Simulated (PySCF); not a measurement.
**H2MgOS (SMILES [OH][Mg][SH]): levels of theory compared**

Wanted: a comparison of 6 runs (HF/STO-3G, HF/def2-SVP, HF/pcseg-2, B3LYP/6-31G, B3LYP/6-31G*, PBE0/def2-SVP) of H2MgOS. Input form: a Python script.

The calculation is run with PySCF 2.14.0.

## Step 1: The molecule

H2MgOS: 5 atoms, total charge 0, spin state singlet. As SMILES, `[OH][Mg][SH]`. The shape is that of a PBE0-D4/def2-TZVP optimisation.

Bond lengths: O1–Mg2 1.757 Å, Mg2–S3 2.284 Å, O1–H4 0.947 Å, S3–H5 1.345 Å. Angles: O1–Mg2–S3 178.2°, Mg2–O1–H4 164.9°, Mg2–S3–H5 92.7°.

## Step 2: Energy and gradient at HF/STO-3G (run 1)

The input, geometry.xyz:

```xyz
5
H2MgOS
O     -1.217000    -1.288800     0.406900
Mg    -0.201300     0.031600    -0.150600
S      1.077400     1.793700    -0.840800
H     -1.667400    -2.115500     0.509900
H      2.058200     1.505300     0.033200
```

The input, run.py:

```python
# [OH][Mg][SH]
import pyscf.grad
from pyscf import gto, scf

molecule = gto.Mole()
molecule.atom = 'geometry.xyz'
molecule.spin = 0
molecule.max_memory = 1860
molecule.basis = 'sto-3g'
molecule.verbose = 3
molecule.build()

myscf = scf.RHF(molecule)
myscf.conv_tol = 1e-10
myscf.kernel()
if not myscf.converged:
    myscf = myscf.newton().run(myscf.mo_coeff, myscf.mo_occ)

e_final = myscf.e_tot
print('E = %.10f Eh' % e_final)
grad = myscf.Gradients().kernel()
myscf.analyze()
```

The run is started by

```bash
$ OMP_NUM_THREADS=1 python run.py
```

What it wrote:

```text
converged SCF energy = -665.313210989091
E = -665.3132109891 Eh
--------------- RHF gradients ---------------
         x                y                z
0 O    -0.0479981786    -0.0881130766     0.0107552505
1 Mg     0.0122968957     0.0194213944    -0.0012515257
2 S     0.0206523474     0.0430779811    -0.0241255741
3 H     0.0078375996     0.0292266784     0.0069185256
4 H     0.0072113360    -0.0036129773     0.0077033238
----------------------------------------------
**** MO energy ****
MO #1   energy= -90.5771879051118  occ= 2
MO #2   energy= -48.5788273716553  occ= 2
MO #3   energy= -19.9751721684348  occ= 2
MO #4   energy= -8.50051668767176  occ= 2
MO #5   energy= -6.13247057991794  occ= 2
MO #6   energy= -6.1304022451298   occ= 2
MO #7   energy= -6.12811474626268  occ= 2
MO #8   energy= -3.68749612169938  occ= 2
MO #9   energy= -2.1259902864231   occ= 2
MO #10  energy= -2.12577428405438  occ= 2
MO #11  energy= -2.12543558316606  occ= 2
MO #12  energy= -1.07552455484991  occ= 2
MO #13  energy= -0.791053760489021 occ= 2
MO #14  energy= -0.451946328594016 occ= 2
MO #15  energy= -0.382414876236058 occ= 2
MO #16  energy= -0.248412951496965 occ= 2
MO #17  energy= -0.242400071158431 occ= 2
MO #18  energy= -0.237599786992852 occ= 2
MO #19  energy= -0.20139973166506  occ= 2
MO #20  energy= 0.351514548167352  occ= 0
MO #21  energy= 0.490908955044595  occ= 0
MO #22  energy= 0.502144351772852  occ= 0
MO #23  energy= 0.571753473605749  occ= 0
MO #24  energy= 0.732053983342984  occ= 0
MO #25  energy= 1.02125932478356   occ= 0
 ** Mulliken atomic charges  **
charge of    0O =     -0.77270
charge of    1Mg =      1.21059
charge of    2S =     -0.42777
charge of    3H =      0.09182
charge of    4H =     -0.10194
Dipole moment(X, Y, Z, Debye): -0.51419, -1.63479,  0.49129
```

Run time: 3.9 s. Hardware: 1 thread of Intel Xeon at 2.50GHz (Skylake/Cascade Lake), shared host; peak memory 0.12 GiB.

## Step 3: Energy and gradient at HF/def2-SVP (run 2)

The input, job.py:

```python
# [OH][Mg][SH]
import pyscf.grad
from pyscf import gto

mol = gto.M(
    atom=[
    ('O', (-1.217000, -1.288800, 0.406900)),
    ('Mg', (-0.201300, 0.031600, -0.150600)),
    ('S', (1.077400, 1.793700, -0.840800)),
    ('H', (-1.667400, -2.115500, 0.509900)),
    ('H', (2.058200, 1.505300, 0.033200)),
],
    max_memory=1860,
    spin=0,
    charge=0,
    basis='def2-svp',
    verbose=3,
)

mf = mol.RHF()
mf.conv_tol = 1e-10
mf.kernel()
if not mf.converged:
    mf = mf.newton().run(mf.mo_coeff, mf.mo_occ)

e_final = mf.e_tot
print('Final energy', e_final)
grad = mf.Gradients().kernel()
mf.analyze()
```

The run is started by

```bash
$ OMP_NUM_THREADS=1 python job.py
```

What it wrote:

```text
converged SCF energy = -673.001457900376
Final energy -673.0014579003761
--------------- RHF gradients ---------------
         x                y                z
0 O     0.0053822467     0.0128695492    -0.0001112839
1 Mg     0.0054572706     0.0043657367    -0.0018116940
2 S    -0.0062747002    -0.0032602564    -0.0009367338
3 H    -0.0056644410    -0.0119272902     0.0004253232
4 H     0.0010996239    -0.0020477393     0.0024343886
----------------------------------------------
**** MO energy ****
MO #1   energy= -91.8869370043519  occ= 2
MO #2   energy= -49.0549069627833  occ= 2
MO #3   energy= -20.4936552192898  occ= 2
MO #4   energy= -8.9220364977269   occ= 2
MO #5   energy= -6.60992732345595  occ= 2
MO #6   energy= -6.60861410903555  occ= 2
MO #7   energy= -6.60716450347665  occ= 2
MO #8   energy= -3.79943356624802  occ= 2
MO #9   energy= -2.32262300438517  occ= 2
MO #10  energy= -2.32206311841444  occ= 2
MO #11  energy= -2.32158365780315  occ= 2
MO #12  energy= -1.22628656509888  occ= 2
MO #13  energy= -0.917517032068463 occ= 2
MO #14  energy= -0.636671475966844 occ= 2
MO #15  energy= -0.515757349432281 occ= 2
MO #16  energy= -0.454425424199835 occ= 2
MO #17  energy= -0.452644090667471 occ= 2
MO #18  energy= -0.399271438124969 occ= 2
MO #19  energy= -0.357857090786048 occ= 2
MO #20  energy= 0.0364210943029173 occ= 0
MO #21  energy= 0.0869417301688458 occ= 0
MO #22  energy= 0.102100264459679  occ= 0
MO #23  energy= 0.157548208619176  occ= 0
MO #24  energy= 0.1915153716283    occ= 0
MO #25  energy= 0.212915596561212  occ= 0
MO #26  energy= 0.250285915815927  occ= 0
MO #27  energy= 0.264710834937761  occ= 0
MO #28  energy= 0.288230401379273  occ= 0
MO #29  energy= 0.332706208652797  occ= 0
MO #30  energy= 0.34473182941806   occ= 0
MO #31  energy= 0.419825603325179  occ= 0
MO #32  energy= 0.423835031903547  occ= 0
MO #33  energy= 0.477935423139922  occ= 0
MO #34  energy= 0.599173099244197  occ= 0
MO #35  energy= 0.654892891839786  occ= 0
MO #36  energy= 0.768203430204006  occ= 0
MO #37  energy= 0.898960331489269  occ= 0
MO #38  energy= 0.933505993194114  occ= 0
MO #39  energy= 0.95545825276461   occ= 0
MO #40  energy= 0.957637340103365  occ= 0
MO #41  energy= 1.02035197817944   occ= 0
MO #42  energy= 1.0828973878822    occ= 0
MO #43  energy= 1.09796027010832   occ= 0
MO #44  energy= 1.32080156808881   occ= 0
MO #45  energy= 1.33561466242185   occ= 0
MO #46  energy= 1.41124670391487   occ= 0
MO #47  energy= 1.42873116292843   occ= 0
MO #48  energy= 1.46930792911313   occ= 0
MO #49  energy= 1.78163649114413   occ= 0
MO #50  energy= 1.80019004030407   occ= 0
MO #51  energy= 1.84566196600955   occ= 0
MO #52  energy= 1.85992193213638   occ= 0
MO #53  energy= 1.96018070372965   occ= 0
MO #54  energy= 2.52018263302143   occ= 0
MO #55  energy= 2.64382753239005   occ= 0
MO #56  energy= 3.0456833581756    occ= 0
MO #57  energy= 3.04615036001868   occ= 0
MO #58  energy= 3.38653144202614   occ= 0
MO #59  energy= 3.38709291043865   occ= 0
MO #60  energy= 4.1640688321114    occ= 0
 ** Mulliken atomic charges  **
charge of    0O =     -1.12130
charge of    1Mg =      1.45926
charge of    2S =     -0.72687
charge of    3H =      0.32596
charge of    4H =      0.06295
Dipole moment(X, Y, Z, Debye): -0.18467, -1.78587,  0.64057
```

Run time: 7 s. Hardware: 1 thread of Intel Xeon at 2.50GHz (Skylake/Cascade Lake), shared host; peak memory 0.13 GiB.

Runs 3 to 5 aren't shown in full; the table further down has their settings and results.

## Step 4: Energy and forces at PBE0/def2-SVP (run 6)

The input, job.py:

```python
# [OH][Mg][SH]
from pyscf import gto, dft

molecule = gto.Mole()
molecule.atom = '''
O   -1.217000  -1.288800   0.406900
Mg  -0.201300   0.031600  -0.150600
S    1.077400   1.793700  -0.840800
H   -1.667400  -2.115500   0.509900
H    2.058200   1.505300   0.033200
'''
molecule.max_memory = 1860
molecule.verbose = 3
molecule.basis = 'def2-svp'
molecule.build()

myscf = dft.RKS(molecule)
myscf.xc = 'pbe0'
myscf.conv_tol = 1e-10
myscf.grids.level = 5
myscf.kernel()
if not myscf.converged:
    myscf = myscf.newton().run(myscf.mo_coeff, myscf.mo_occ)

e_final = myscf.e_tot
print('E = %.10f Eh' % e_final)
grad = myscf.nuc_grad_method().kernel()
myscf.analyze()
```

The run is started by

```bash
$ OMP_NUM_THREADS=1 python job.py
```

What it wrote:

```text
converged SCF energy = -674.200138354618
E = -674.2001383546 Eh
--------------- RKS gradients ---------------
         x                y                z
0 O    -0.0012552783    -0.0022077930     0.0001707910
1 Mg     0.0014553830     0.0013353583    -0.0005161935
2 S     0.0005255492    -0.0040129858     0.0038296949
3 H     0.0025929542     0.0043061565    -0.0008642894
4 H    -0.0033108423     0.0005946214    -0.0026304413
----------------------------------------------
**** MO energy ****
MO #1   energy= -88.9781005279009  occ= 2
MO #2   energy= -46.957002603795   occ= 2
MO #3   energy= -19.1579697262641  occ= 2
MO #4   energy= -7.97862173948693  occ= 2
MO #5   energy= -5.92030392774432  occ= 2
MO #6   energy= -5.91626627335956  occ= 2
MO #7   energy= -5.91293094365977  occ= 2
MO #8   energy= -3.18223090675642  occ= 2
MO #9   energy= -1.90876586592351  occ= 2
MO #10  energy= -1.90803830092692  occ= 2
MO #11  energy= -1.90407434699608  occ= 2
MO #12  energy= -0.930969164171784 occ= 2
MO #13  energy= -0.711145279297855 occ= 2
MO #14  energy= -0.472382570621836 occ= 2
MO #15  energy= -0.39865379628344  occ= 2
MO #16  energy= -0.301731514241044 occ= 2
MO #17  energy= -0.29368548186345  occ= 2
MO #18  energy= -0.293174215770593 occ= 2
MO #19  energy= -0.257933759544577 occ= 2
MO #20  energy= -0.0421581344870061 occ= 0
MO #21  energy= 0.00713016615723561 occ= 0
MO #22  energy= 0.0223472049084559 occ= 0
MO #23  energy= 0.0483030329819547 occ= 0
MO #24  energy= 0.0953247275991442 occ= 0
MO #25  energy= 0.110253645280141  occ= 0
MO #26  energy= 0.162051580330573  occ= 0
MO #27  energy= 0.166208614068336  occ= 0
MO #28  energy= 0.188309238100099  occ= 0
MO #29  energy= 0.220829586858691  occ= 0
MO #30  energy= 0.230236454671392  occ= 0
MO #31  energy= 0.291012256945074  occ= 0
MO #32  energy= 0.291878144168919  occ= 0
MO #33  energy= 0.33132111157739   occ= 0
MO #34  energy= 0.453038561207441  occ= 0
MO #35  energy= 0.474824800642441  occ= 0
MO #36  energy= 0.593545215669784  occ= 0
MO #37  energy= 0.663720738038419  occ= 0
MO #38  energy= 0.699366621967055  occ= 0
MO #39  energy= 0.719867503205134  occ= 0
MO #40  energy= 0.724503555093547  occ= 0
MO #41  energy= 0.780550869643203  occ= 0
MO #42  energy= 0.848682810024183  occ= 0
MO #43  energy= 0.862036013085158  occ= 0
MO #44  energy= 1.05802465837859   occ= 0
MO #45  energy= 1.08144423853944   occ= 0
MO #46  energy= 1.13700124643369   occ= 0
MO #47  energy= 1.14842928713747   occ= 0
MO #48  energy= 1.21857484530419   occ= 0
MO #49  energy= 1.51694759315839   occ= 0
MO #50  energy= 1.54084891915363   occ= 0
MO #51  energy= 1.57804778000144   occ= 0
MO #52  energy= 1.59166139436697   occ= 0
MO #53  energy= 1.6839282790249    occ= 0
MO #54  energy= 2.22350243540168   occ= 0
MO #55  energy= 2.31319602984513   occ= 0
MO #56  energy= 2.69004646271716   occ= 0
MO #57  energy= 2.69049618339929   occ= 0
MO #58  energy= 3.01624683296674   occ= 0
MO #59  energy= 3.01679236021633   occ= 0
MO #60  energy= 3.76483019221711   occ= 0
 ** Mulliken atomic charges  **
charge of    0O =     -1.06828
charge of    1Mg =      1.36606
charge of    2S =     -0.71279
charge of    3H =      0.32628
charge of    4H =      0.08873
Dipole moment(X, Y, Z, Debye): -0.14180, -1.60641,  0.62142
```

Run time: 31 s. Hardware: 1 thread of Intel Xeon at 2.50GHz (Skylake/Cascade Lake), shared host; peak memory 0.6 GiB.

## Step 5: The series

| run | level | integration grid | Cartesian functions | energy (Eh) | dipole moment (D) | HOMO energy (eV) | LUMO energy (eV) | wall time |
| --- | --- | --- | --- | --- | --- | --- | --- | --- |
| 1 | HF/STO-3G | – | no | -665.313211 | 1.78 | -5.48 | 9.57 | 3.9 s |
| 2 | HF/def2-SVP | – | no | -673.001458 | 1.91 | -9.74 | 0.99 | 7 s |
| 3 | HF/pcseg-2 | – | no | -673.297935 | 2.07 | -9.81 | 1.01 | 47 s |
| 4 | B3LYP/6-31G | 5 | no | -674.731332 | 2.69 | -6.76 | -1.62 | 26 s |
| 5 | B3LYP/6-31G* (Cartesian functions) | 5 | yes | -674.773720 | 2.11 | -6.69 | -1.40 | 33 s |
| 6 | PBE0/def2-SVP | 5 | no | -674.200138 | 1.73 | -7.02 | -1.15 | 31 s |

## Step 6: Outcome

```
                       quantity          value
            run 6: total energy  -674.20014 Eh
           run 6: dipole moment         1.73 D
             run 6: HOMO energy       -7.02 eV
             run 6: LUMO energy       -1.15 eV
           run 6: HOMO–LUMO gap        5.87 eV
run 6: largest force on an atom     0.287 eV/Å
```

The dipole moment runs from 1.73 D (PBE0/def2-SVP) to 2.69 D (B3LYP/6-31G). Basis or surroundings differ between these two runs. The HOMO–LUMO gap runs from 5.14 eV (B3LYP/6-31G) to 15.05 eV (HF/STO-3G). Totals of different functionals can't be ranked against each other. All runs together took 2.5 min, the longest 47 s.
